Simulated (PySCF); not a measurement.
# BNH3S (SMILES N[B]S): ROHF-D4/pob-TZVP, part 2 of 2

PySCF 2.14.0. Earlier steps stand in the parts before.

## Step 3: The quartet

The input, input.py:

```python
from pyscf import gto

mol = gto.Mole()
mol.atom = '''
N
B 1 1.380279
S 2 1.779439 1 132.00294
H 1 1.005359 2 122.45641 3 179.989
H 1 1.010195 4 113.5551 2 179.98879
H 3 1.355171 2 100.01381 1 0.00326
'''
mol.verbose = 4
mol.spin = 3
mol.max_memory = 1860
mol.charge = 0
mol.basis = 'pob-tzvp'
mol.build()

myscf = mol.ROHF()
myscf.disp = 'd4'
myscf.max_cycle = 100
myscf.kernel()
if not myscf.converged:
    myscf = myscf.newton().run(myscf.mo_coeff, myscf.mo_occ)

energy = myscf.e_tot
print('E(%s) = %.9f' % ('HF', energy))
grad = myscf.nuc_grad_method().kernel()
dip = myscf.dip_moment()
pop, q = myscf.mulliken_pop()
```

Started as:

```console
$ OMP_NUM_THREADS=1 python input.py
```

Output:

```text
PySCF version 2.14.0

[INPUT] num. atoms = 6
[INPUT] num. electrons = 31
[INPUT] charge = 0
[INPUT] spin (= nelec alpha-beta = 2S) = 3
[INPUT] symmetry False subgroup None
[INPUT] Mole.unit = angstrom
[INPUT] Symbol           X                Y                Z      unit          X                Y                Z       unit  Magmom
[INPUT]  1 N      0.000000000000   0.000000000000   0.000000000000 AA    0.000000000000   0.000000000000   0.000000000000 Bohr   0.0
[INPUT]  2 B      1.380279000000   0.000000000000   0.000000000000 AA    2.608349285489   0.000000000000   0.000000000000 Bohr   0.0
[INPUT]  3 S      2.571023950388   0.000000000000   1.322319786529 AA    4.858531125931   0.000000000000   2.498822245633 Bohr   0.0
[INPUT]  4 H     -0.539533759165   0.000162866111  -0.848321881762 AA   -1.019571039780   0.000307772346  -1.603096022006 Bohr   0.0
[INPUT]  5 H     -0.564725607661   0.000020369202   0.837603083603 AA   -1.067176734008   0.000038492213   1.582840429101 Bohr   0.0
[INPUT]  6 H      1.737009600057  -0.000075931513   2.390452969665 AA    3.282472419848  -0.000143489764   4.517301426320 Bohr   0.0

nuclear repulsion = 81.7052175304207
number of shells = 38
number of NR pGTOs = 133
number of NR cGTOs = 76
basis = pob-tzvp
ecp = {}

******** <class 'pyscf.scf.rohf.ROHF'> ********
method = ROHF
initial guess = minao
damping factor = 0
level_shift factor = 0
DIIS = <class 'pyscf.scf.diis.CDIIS'>
diis_start_cycle = 1
diis_space = 8
diis_damp = 0
SCF conv_tol = 1e-09
SCF conv_tol_grad = None
SCF max_cycles = 100
direct_scf = True
direct_scf_tol = 1e-13
num. doubly occ = 14  num. singly occ = 3
Set gradient conv threshold to 3.16228e-05
Calc dispersion correction with DFTD4.
Parameters: xc=hf, atm=True
init E= -478.507212304555
  HOMO = 0.112994435429123  LUMO = 0.147217413078222  gap/eV = 0.93125
cycle= 1 E= -477.925000622956  delta_E= 0.582  |g|= 0.377  |ddm|= 4.34
  HOMO = 0.120922484674114  LUMO = 0.163300016024639  gap/eV = 1.15315
cycle= 2 E= -477.998212847126  delta_E= -0.0732  |g|= 0.375  |ddm|= 1.01
  HOMO = 0.093678677398163  LUMO = 0.221599888677885  gap/eV = 3.48091
cycle= 3 E= -478.042821722504  delta_E= -0.0446  |g|= 0.0864  |ddm|= 0.623
  HOMO = 0.0919236526153817  LUMO = 0.240006918057871  gap/eV = 4.02955
cycle= 4 E= -478.056158172315  delta_E= -0.0133  |g|= 0.0462  |ddm|= 0.325
  HOMO = 0.0906651718678013  LUMO = 0.240538129963213  gap/eV = 4.07825
cycle= 5 E= -478.057556380435  delta_E= -0.0014  |g|= 0.00925  |ddm|= 0.169
  HOMO = 0.0926305528182532  LUMO = 0.242207218442823  gap/eV = 4.07019
cycle= 6 E= -478.057639555668  delta_E= -8.32e-05  |g|= 0.00476  |ddm|= 0.0551
  HOMO = 0.0925664828946289  LUMO = 0.241328104002645  gap/eV = 4.04801
cycle= 7 E= -478.05767238241  delta_E= -3.28e-05  |g|= 0.00179  |ddm|= 0.0378
  HOMO = 0.0924670598258217  LUMO = 0.241482347919577  gap/eV = 4.05491
cycle= 8 E= -478.057680483009  delta_E= -8.1e-06  |g|= 0.00075  |ddm|= 0.0249
  HOMO = 0.0926052785562881  LUMO = 0.241370219399689  gap/eV = 4.04810
cycle= 9 E= -478.057682095442  delta_E= -1.61e-06  |g|= 0.000319  |ddm|= 0.011
  HOMO = 0.0926168176429165  LUMO = 0.241387687030627  gap/eV = 4.04826
cycle= 10 E= -478.057682448638  delta_E= -3.53e-07  |g|= 0.000105  |ddm|= 0.00582
  HOMO = 0.0926257849590542  LUMO = 0.241371314468594  gap/eV = 4.04757
cycle= 11 E= -478.057682481303  delta_E= -3.27e-08  |g|= 3.1e-05  |ddm|= 0.00173
  HOMO = 0.0926311616091553  LUMO = 0.241375853810512  gap/eV = 4.04755
cycle= 12 E= -478.057682483482  delta_E= -2.18e-09  |g|= 8.87e-06  |ddm|= 0.000478
  HOMO = 0.0926311989629127  LUMO = 0.241374012047609  gap/eV = 4.04750
cycle= 13 E= -478.057682483576  delta_E= -9.4e-11  |g|= 2.81e-06  |ddm|= 6.84e-05
  HOMO = 0.0926313820279141  LUMO = 0.241374492590464  gap/eV = 4.04751
Extra cycle  E= -478.057682483582  delta_E= -5.91e-12  |g|= 1.72e-06  |ddm|= 2.05e-05
converged SCF energy = -478.057682483582
E(HF) = -478.057682484

******** <class 'pyscf.grad.rohf.Gradients'> for <class 'pyscf.scf.rohf.ROHF'> ********
unit = Eh/Bohr
Calc dispersion correction with DFTD4.
Parameters: xc=hf, atm=True
--------------- ROHF gradients ---------------
         x                y                z
0 N     0.0093232169    -0.0000091510    -0.0184020157
1 B     0.0460390632     0.0000023324     0.0440565606
2 S    -0.1495243038    -0.0000106958     0.0734025627
3 H    -0.0094749179     0.0000061426    -0.0107561647
4 H    -0.0070255066     0.0000009687     0.0143309854
5 H     0.1106624483     0.0000104031    -0.1026319283
----------------------------------------------
Dipole moment(X, Y, Z, Debye): -2.25579,  0.00029, -1.72547
 ** Mulliken pop  **
pop of  0 N 1s            0.81668
pop of  0 N 2s            1.16101
pop of  0 N 3s            0.64357
pop of  0 N 4s            0.79029
pop of  0 N 2px           0.52615
pop of  0 N 2py           0.57067
pop of  0 N 2pz           0.47197
pop of  0 N 3px           0.60126
pop of  0 N 3py           0.71664
pop of  0 N 3pz           0.50569
pop of  0 N 4px           0.25197
pop of  0 N 4py           0.47902
pop of  0 N 4pz           0.20873
pop of  0 N 3dxy          0.00479
pop of  0 N 3dyz          0.00008
pop of  0 N 3dz^2         0.00399
pop of  0 N 3dxz         -0.01030
pop of  0 N 3dx2-y2       0.00356
pop of  1 B 1s            0.91567
pop of  1 B 2s            1.06225
pop of  1 B 3s            0.07468
pop of  1 B 4s            0.69818
pop of  1 B 2px           0.43884
pop of  1 B 2py           0.12232
pop of  1 B 2pz           0.38116
pop of  1 B 3px          -0.06272
pop of  1 B 3py          -0.03372
pop of  1 B 3pz          -0.11961
pop of  1 B 4px           0.17032
pop of  1 B 4py           0.12752
pop of  1 B 4pz           0.35203
pop of  1 B 3dxy          0.01077
pop of  1 B 3dyz          0.00110
pop of  1 B 3dz^2         0.00874
pop of  1 B 3dxz          0.00760
pop of  1 B 3dx2-y2       0.01413
pop of  2 S 1s            2.00873
pop of  2 S 2s            0.48790
pop of  2 S 3s            1.48651
pop of  2 S 4s            1.73048
pop of  2 S 5s            0.10671
pop of  2 S 2px           1.43454
pop of  2 S 2py           1.41401
pop of  2 S 2pz           1.43441
pop of  2 S 3px           0.59951
pop of  2 S 3py           0.60480
pop of  2 S 3pz           0.59908
pop of  2 S 4px           1.26215
pop of  2 S 4py           0.72526
pop of  2 S 4pz           1.25764
pop of  2 S 5px           0.29435
pop of  2 S 5py           0.22850
pop of  2 S 5pz           0.25144
pop of  2 S 3dxy          0.00326
pop of  2 S 3dyz          0.00079
pop of  2 S 3dz^2         0.02036
pop of  2 S 3dxz          0.11707
pop of  2 S 3dx2-y2       0.02099
pop of  3 H 1s            0.25427
pop of  3 H 2s            0.32312
pop of  3 H 3s            0.19989
pop of  3 H 2px           0.01467
pop of  3 H 2py           0.01225
pop of  3 H 2pz           0.02624
pop of  4 H 1s            0.25240
pop of  4 H 2s            0.31817
pop of  4 H 3s            0.21263
pop of  4 H 2px           0.01499
pop of  4 H 2py           0.01160
pop of  4 H 2pz           0.02532
pop of  5 H 1s            0.26106
pop of  5 H 2s            0.13989
pop of  5 H 3s            0.93135
pop of  5 H 2px           0.00006
pop of  5 H 2py           0.00034
pop of  5 H 2pz          -0.00176
 ** Mulliken atomic charges  **
charge of    0N =     -0.74577
charge of    1B =      0.83075
charge of    2S =     -0.08849
charge of    3H =      0.16956
charge of    4H =      0.16488
charge of    5H =     -0.33094
```

It took 2.8 s on 1 thread of Intel Xeon 6975P-C (Granite Rapids), shared host; peak memory 0.15 GiB.

## Step 4: Summary of results

The summary covers parts 1 to 2.

At ROHF-D4/pob-TZVP:

| quantity | value |
| --- | --- |
| doublet: total energy | -478.28982 Eh |
| doublet: dipole moment | 2.53 D |
| doublet: dispersion energy | -35.55 kJ/mol |
| doublet: ⟨S²⟩ | 0.750 |
| doublet: largest force on an atom | 1.004 eV/Å |
| quartet: total energy | -478.05768 Eh |
| quartet: dipole moment | 2.84 D |
| quartet: dispersion energy | -35.55 kJ/mol |
| quartet: ⟨S²⟩ | 3.750 |
| quartet: largest force on an atom | 8.565 eV/Å |
| vertical energy of the quartet above the doublet | 6.317 eV |

In words: At this shape the quartet lies 6.32 eV (146 kcal/mol) above the doublet. The largest force (doublet) is 1.00 eV/Å: the shape isn't a stationary point for this species at this level.
